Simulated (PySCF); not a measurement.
XPS shifts beside NMR shieldings

Species: C₅H₇N.
Z-matrix (Å and degrees, PBE0-D3(BJ)/def2-SVP geometry), rows numbered from 1:
```
H 
N   1  1.0230
C   2  1.2721  1  110.11
C   3  1.4569  2  121.85  1  -177.83
C   4  1.4967  3  130.18  2   176.16
C   5  1.4863  4   60.35  3  -115.96
C   6  1.4894  4   59.83  5   123.04
H   3  1.1087  2  123.80  1     1.45
H   5  1.0999  4  118.38  6  -109.41
H   5  1.0963  4  116.95  6   107.44
H   6  1.0894  4  127.13  5  -118.41
H   7  1.0995  4  118.72  6   108.86
H   7  1.0946  4  115.46  6  -108.45
```

Binding energies: delta-SCF UKS SCAN, pcX-2 on the ionised atom, pcseg-1 elsewhere, spin-free X2C (PySCF). Shieldings: GIAO PBE0/pcSseg-1, non-relativistic, same geometry.

| atom | isotropic shielding (ppm) |
| --- | --- |
| C3 | 8.3 |
| C4 | 167.7 |
| C5 | 148.0 |
| C6 | 168.4 |

What are the C 1s binding energies of these atoms?

```
atom                    environment  C 1s (eV)  isotropic shielding (ppm)
  C6  sp3 carbon at a ring junction     290.92                      168.4
  C4  sp3 carbon at a ring junction     290.95                      167.7
  C5     three-membered-ring carbon     291.23                      148.0
  C3                   imine carbon     291.88                        8.3
```

Among the listed atoms, is the one with the highest binding energy also the least shielded?

Yes: C3 has both (291.88 eV, 8.3 ppm).

By binding energy: C6 ≈ C4 < C5 < C3. By shielding: C3 < C5 < C4 < C6.

Of atoms equivalent by bonding only the ionised one is listed; its partners' own values can differ in this conformer. The unrestricted hole states depart most from a pure doublet (⟨S²⟩ = 0.75; over 0.85 named) for C 1s of C3 (0.87), which makes this value less certain. One conformer (not necessarily the lowest) at the PBE0-D3(BJ)/def2-SVP geometry, without solvent, vibrations or thermal averaging.

Of two timed runs behind this (inputs of 13 atoms), the shorter took 13 s of wall time and the longer 38 s, on one thread (processor not recorded). Among them: PBE0/pcSseg-1 NMR shielding, 13 s.
